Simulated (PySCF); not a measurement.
**CH5P (SMILES C=[PH3]): levels of theory compared**

We compute a comparison of 4 runs (B2PLYP/STO-3G, B3LYP/STO-3G, wB97X-V/STO-3G, NEVPT2(2,2)/STO-3G) of CH5P. The job is set up through a Python script.

The calculation is run with PySCF 2.14.0.

**1. Starting point**

The species is CH5P (7 atoms), meant as a singlet with charge 0. SMILES: `C=[PH3]`. The shape is that of a GFN2-xTB optimisation.

Bond lengths: C1–P2 1.692 Å, C1–H3 1.088 Å, C1–H4 1.088 Å, P2–H5 1.426 Å, P2–H6 1.380 Å, P2–H7 1.380 Å. Angles: C1–P2–H5 137.6°, C1–P2–H6 109.7°, C1–P2–H7 109.8°, P2–C1–H3 110.9°, P2–C1–H4 110.8°, H5–P2–H6 96.2°, H5–P2–H7 96.2°, H6–P2–H7 102.0°, H3–C1–H4 111.4°.

**2. A single-point energy at B2PLYP/STO-3G (run 1)**

calc.py reads:

```python
from pyscf import gto, dft, mp

system = gto.Mole()
system.atom = '''
C     -0.532298    -1.984855     0.658097
P      0.281758     1.001309    -0.146246
H      0.797294    -3.344891    -0.123531
H     -2.460405    -2.398081     0.075287
H      0.561948     2.449520    -2.402295
H     -1.268819     2.697830     1.087008
H      2.620521     1.579187     0.851718
'''
system.spin = 0
system.unit = 'bohr'
system.max_memory = 1860
system.basis = 'sto-3g'
system.verbose = 3
system.build()

ks = dft.RKS(system)
ks.xc = '0.53*HF + 0.47*B88, 0.73*LYP'
ks.grids.level = 5
ks.conv_tol = 1e-10
ks.kernel()
if not ks.converged:
    ks = ks.newton().run(ks.mo_coeff, ks.mo_occ)

pt = mp.MP2(ks, frozen=6).run()
energy = ks.e_tot + 0.27 * pt.e_corr
print('PT2 part  %.8f' % (0.27 * pt.e_corr))
print(f'total energy: {energy:.8f} hartree')
```

Command:

```console
OMP_NUM_THREADS=1 python calc.py
```

Standard output:

```text
converged SCF energy = -377.67842417678
E(RMP2) = -377.805974742896  E_corr = -0.12755056611615
E(SCS-RMP2) = -377.820103846405  E_corr = -0.141679669624772
PT2 part  -0.03443865
total energy: -377.71286283 hartree
```

Run time: 3.3 s. Hardware: 1 thread of Arm Neoverse V1, shared host; peak memory 0.2 GiB.

**3. The energy at B3LYP/STO-3G (run 2)**

mol.xyz reads:

```xyz
7
CH5P
C     -0.281680    -1.050340     0.348250
P      0.149100     0.529870    -0.077390
H      0.421910    -1.770040    -0.065370
H     -1.301990    -1.269010     0.039840
H      0.297370     1.296230    -1.271240
H     -0.671430     1.427630     0.575220
H      1.386720     0.835670     0.450710
```

calc.py reads:

```python
from pyscf import gto, dft

mol = gto.M(
    atom='mol.xyz',
    spin=0,
    basis='sto-3g',
    max_memory=1860,
    verbose=3,
)

mf = dft.RKS(mol, xc='b3lyp')
mf.conv_tol = 1e-10
mf.grids.level = 5
mf.kernel()
if not mf.converged:
    mf = mf.newton().run(mf.mo_coeff, mf.mo_occ)

e_tot = mf.e_tot
print('E(%s) = %.9f' % ('B3LYP', e_tot))
```

Command:

```console
OMP_NUM_THREADS=1 python calc.py
```

Standard output:

```text
converged SCF energy = -377.967535072556
E(B3LYP) = -377.967535073
```

Run time: 3.6 s. Hardware: 1 thread of Arm Neoverse V1, shared host; peak memory 0.2 GiB.

**4. A single-point energy at wB97X-V/STO-3G (run 3)**

input.py reads:

```python
from pyscf import gto, dft

molecule = gto.M(
    atom=[
    ('C', (-0.281680, -1.050340, 0.348250)),
    ('P', (0.149100, 0.529870, -0.077390)),
    ('H', (0.421910, -1.770040, -0.065370)),
    ('H', (-1.301990, -1.269010, 0.039840)),
    ('H', (0.297370, 1.296230, -1.271240)),
    ('H', (-0.671430, 1.427630, 0.575220)),
    ('H', (1.386720, 0.835670, 0.450710)),
],
    verbose=3,
    spin=0,
    basis='sto-3g',
    max_memory=1860,
)

ks = dft.RKS(molecule)
ks.xc = 'wb97x-v'
ks.conv_tol = 1e-10
ks.grids.level = 5
ks.nlcgrids.level = 1
ks.kernel()
if not ks.converged:
    ks = ks.newton().run(ks.mo_coeff, ks.mo_occ)

e_final = ks.e_tot
print('Final energy', e_final)
```

Command:

```console
OMP_NUM_THREADS=1 python input.py
```

Standard output:

```text
converged SCF energy = -377.898904436842
Final energy -377.8989044368417
```

It took 25 s on 1 thread of Arm Neoverse V1, shared host; peak memory 0.2 GiB.

**5. The energy at NEVPT2(2,2)/STO-3G (run 4)**

calc.py reads:

```python
import numpy
from pyscf import gto, scf, mp, mcscf, mrpt

system = gto.M(
    atom='''
C     -0.532298    -1.984855     0.658097
P      0.281758     1.001309    -0.146246
H      0.797294    -3.344891    -0.123531
H     -2.460405    -2.398081     0.075287
H      0.561948     2.449520    -2.402295
H     -1.268819     2.697830     1.087008
H      2.620521     1.579187     0.851718
''',
    unit='bohr',
    verbose=3,
    basis='sto-3g',
    charge=0,
    max_memory=1860,
)

mf = system.RHF()
mf.conv_tol = 1e-10
mf.kernel()
if not mf.converged:
    mf = mf.newton().run(mf.mo_coeff, mf.mo_occ)

pt = mp.MP2(scf.addons.convert_to_uhf(mf)).run()
noons, natorbs = mcscf.addons.make_natural_orbitals(pt)
print('natural occupations', numpy.round(noons[:40], 4))
cas = mcscf.CASSCF(mf, 2, 2)
cas.fix_spin_(ss=0.0)
cas.natorb = True
cas.kernel(natorbs)
e_pt2 = mrpt.NEVPT(cas).kernel()
e_final = cas.e_tot + e_pt2
print('Final energy', e_final)
```

Command:

```console
OMP_NUM_THREADS=1 python calc.py
```

Standard output:

```text
converged SCF energy = -377.041002180467
E(UMP2) = -377.137843660905  E_corr = -0.0968414804376704
E(SCS-UMP2) = -377.148776497183  E_corr = -0.107774316716146
natural occupations [2.     2.     2.     1.9999 1.9999 1.9999 1.9943 1.9912 1.9891 1.9878
 1.9868 1.9848 1.9745 0.0304 0.0139 0.0134 0.0117 0.0115 0.011 ]
CASSCF energy = -377.059697369657
CASCI E = -377.059697369657  E(CI) = -1.26496824561053  S^2 = 0.0000000
Sr    (-1)',   E = 0.00000000001014
Si    (+1)',   E = -0.00000000001359
Sijrs (0)  ,   E = -0.05996601188433
Sijr  (+1) ,   E = -0.01070156431402
Srsi  (-1) ,   E = -0.00427562152269
Srs   (-2) ,   E = -0.00035508195410
Sij   (+2) ,   E = -0.00160957739336
Sir   (0)' ,   E = -0.00534639102160
Nevpt2 Energy = -0.082254248093544
Final energy -377.1419516177508
```

Wall time 1 s (1 thread of Arm Neoverse V1, shared host); peak memory 0.12 GiB.

**6. Overview of the runs**

```tsv
run	level	frozen core orbitals	nlc grid	energy (Eh)	dipole moment (D) of the reference	HOMO energy (eV)	LUMO energy (eV)	wall time
1	B2PLYP/STO-3G	6	–	-377.712863	3.40	-2.53	7.66	3.3 s
2	B3LYP/STO-3G	–	–	-377.967535	3.05	-1.27	5.64	3.6 s
3	wB97X-V/STO-3G	–	1	-377.898904	3.32	-3.65	8.36	25 s
4	NEVPT2(2,2)/STO-3G	–	–	-377.141952	3.85	-4.52	10.69	1 s
```

**7. Outcome**

```
                                    quantity          value
                         run 4: total energy  -377.14195 Eh
 run 4: dipole moment (Hartree–Fock density)         3.85 D
  run 4: HOMO energy (Hartree–Fock orbitals)       -4.52 eV
  run 4: LUMO energy (Hartree–Fock orbitals)       10.69 eV
run 4: HOMO–LUMO gap (Hartree–Fock orbitals)       15.21 eV
```

What this shows: Over runs 1, 2, 3 the dipole moment (its size) runs from 3.05 D (B3LYP/STO-3G) to 3.40 D (B2PLYP/STO-3G). A double hybrid's value is that of its SCF part. Over runs 1, 2, 3 the HOMO–LUMO gap runs from 6.91 eV (B3LYP/STO-3G) to 12.01 eV (wB97X-V/STO-3G). Totals of different functionals can't be ranked against each other. In runs 1, 2, 3, 4 the basis is minimal, so the values are rough. All runs together took 33 s, the longest 25 s.
